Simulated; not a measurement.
Cubic perovskite KNbO₃ (cubic high-temperature phase), treated with PBE+SOC (plane waves, PAW).

Settings: plane-wave cutoff 520 eV, 8×8×8 k mesh, Fermi–Dirac smearing 0.01 eV, PAW data made under PBE.

The cell has the measured lattice: a = 4.020 Å, b = 4.020 Å, c = 4.020 Å, α = 90.00°, β = 90.00°, γ = 90.00°.

Task: Estimate the band gap and smallest direct gap on the k points sampled that the calculation returns.

Result: 
- band gap = 1.50 eV (indirect)
- smallest direct gap on the k points sampled = 2.13 eV

Note: held by symmetry at 0 K, a high-temperature phase can be a saddle point; cell and atoms aren't relaxed at this level (pressure 0.8 GPa).

The result took around 80 core-seconds (rough).
